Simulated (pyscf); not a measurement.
HO–Zn–Cl + H₂ → H₂O + Cl–ZnH, a four-centre exchange (singlet surface; O–Zn, H–H broken, H–O, H–Zn formed). Single points on ωB97X-D3(BJ)/def2-SVP structures (PySCF, gas phase). Energies in kJ/mol from the separated reactants.

Small-basis levels: PySCF, no dispersion term, spherical d functions. AM1 to PM7: differences of heats of formation from MOPAC, which are fitted to 298 K values and so differ in kind from electronic energies by zero-point and thermal terms. Cost: rough CPU time at the saddle relative to B3LYP/6-31G*+LANL2DZ, from one job on a shared machine.

| level | barrier | reaction energy | cost |
|---|---|---|---|
| HF/6-31G*+LANL2DZ | ? | +11.6 | 0.1 |
| B3LYP/3-21G | 83.7 | +144.9 | 0.8 |
| B3LYP/LANL2DZ | 67.6 | +51.6 | 0.7 |
| M06-2X/6-31G*+LANL2DZ | ? | +35.0 | 2 |
| PBE/def2-SVP | 50.5 | +8.5 | 2 |
| B3LYP/def2-SVP | 68.1 | +4.6 | 1 |
| AM1 | 90.3 | -132.0 | – |
| ωB97M-D3(BJ)/def2-TZVP | ? | +0.9 | – |

Fill in the missing entries.


- HF/6-31G*+LANL2DZ, barrier: 130.7
- M06-2X/6-31G*+LANL2DZ, barrier: 74.6
- ωB97M-D3(BJ)/def2-TZVP, barrier: 90.6

Against the last row the barrier runs from -40.1 (PBE/def2-SVP) to +40.1 kJ/mol (HF/6-31G*+LANL2DZ). At B3LYP/3-21G this geometry lies under one side, so the entry may be no barrier of that level: it is a single point on another level's saddle. ωB97M-D3(BJ)/def2-TZVP has limits of its own. On the product side the descent ends in an adduct with a O–Zn contact (not fully relaxed), 53.9 kJ/mol under the separated species and 137.4 kJ/mol under the saddle at ωB97X-D3(BJ)/def2-TZVP. What is counted as broken (O–Zn) persists as a longer contact in the product adduct; parting that adduct is a step of its own. At the saddle there is also a short contact between Zn and the H that goes to O, which neither side keeps. One saddle was located; it need not be the lowest between these sides. In the def2 sets elements up to Kr have no core potential.
